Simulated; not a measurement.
Reactions of `CC(O)(F)CO`.

Calculated with an electronic-structure code (gas phase, PBE0-D4/def2-TZVP geometries, no zero-point term in ΔE). CBS: MP2 limit from def2 TZ/QZ plus the TZ coupled-cluster correction, frozen cores. This one scheme is used for every species, atoms too. No spin–orbit coupling; open shells (•) take unrestricted orbitals. Spin–orbit coupling would lower the free atoms: a little for C, F, O. One conformer a species, not always the lowest.

| reaction | HF/CBS(def2) (kcal/mol) |
| --- | --- |
| `CC(O)(F)CO` → `CC(F)OCO` | 3.8 |
| `CC(O)(F)CO` + H₂ → `CC(O)CO` + H–F | -11.7 |
| `CC(O)(F)CO` + H–F → `CC(O)(F)CF` + H₂O | -1.7 |
| `CC(O)(F)CO` → `[CH2]` (triplet) + `CC(O)(O)F` | 57.9 |
| `CC(O)(F)CO` → 3 C• + F• + 7 H• + 2 O• | 871.5 |
| `CC(O)(F)CO` + H–F → `OCC(O)(F)F` + CH₄ | -6.1 |
| `CC(O)(F)CO` + `NC=C=O` → `O=C=CNCO` + `CC(O)F` | 7.6 |
| `CC(O)(F)CO` + H₂ → `CC(C)(O)F` + H₂O | -27.0 |
| `CC(O)(F)CO` → `COC(C)(O)F` | 0.1 |
| `CC(O)(F)CO` → `OCC(O)CF` | 13.5 |

Question: Give the CCSD(T)/CBS values in the same order. (Best estimate.)

Answer: The calculation gave: 7.2, -12.5, 0.9, 94.4, 1229.0, 1.5, 10.0, -25.7, 2.9, 14.3 kcal/mol.

Largest T1 diagnostic: 0.015, for `NC=C=O`.

Wall times of runs on species here: PBE0-D4/def2-TZVP vibrational analysis (10 runs), 0.15 s to 3.9 min each. They ran on 2 to 4 threads of various AMD EPYC, Arm Neoverse and Intel Xeon processors (where recorded). Some shared hosts; development build.
